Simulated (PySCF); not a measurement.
# Identify the compound

Molecular formula: C4H11N. Simulated spectra:

$^{1}$H NMR (300 MHz, computed): δ 1.14 (s, 9H), 0.62 (br s, 2H).

$^{13}$C{$^{1}$H} NMR (computed): δ 49.0, 34.4.

Level of theory: GFN2-xTB geometry, σ from GIAO-PBE0/pcSseg-1, spin–spin couplings from B3LYP/pcJ-1 (spin–dipole term only in couplings to heteroatoms), in PySCF (in vacuum, no relativistic terms, equivalent nuclei averaged, a single conformation).

Shifts are taken against calculated references (same method and geometry level): $^{1}$H (σref 31.72), $^{13}$C (σref 186.93) against TMS.

**Question.** Choose the structure that fits.
A. CCN(C)C
B. CNC(C)C
C. CC(C)(C)N

**Answer.** C. 

1. Rings plus π bonds: 0.
2. 2 carbon signals for 4 carbons: some carbons are equivalent by symmetry or fast rotation.
3. Carbon types of the structure: 1 × C, 3 × CH3, leaving 2 H on heteroatoms.
4. δC 49.0: fully substituted sp3 carbon bonded to N; the inductive effect lowers its shielding.
5. δC 34.4: methyl carbon; saturated and bonded to C and H only.
6. δH 1.14: hydrogen on a methyl carbon.
7. δH 0.62: hydrogen on an amine nitrogen; exchangeable, gas-phase position.

The others: CNC(C)C would give 3 carbon signals, not 2; CCN(C)C would give 3 carbon signals, not 2.

The OH or NH signal is concentration- and solvent-dependent in practice; the value given is the gas-phase one. Shifts are as computed. Against solution values, carbons near 30 ppm lie about +3 ppm off and those near 130 ppm about +5 ppm. Of 1211 compounds with measured shifts, 218 miss one by over three times the rms of a fit or turn the order of signals round; such compounds aren't used in these exercises.

Wall times with 16 atoms in the input: PBE0/pcSseg-1 NMR shielding (3 runs), 13 to 14 s each; B3LYP/pcJ-1 indirect spin-spin coupling, 42 s. They ran on one thread (processor not recorded). The times give a sense of scale, and aren't a controlled comparison.
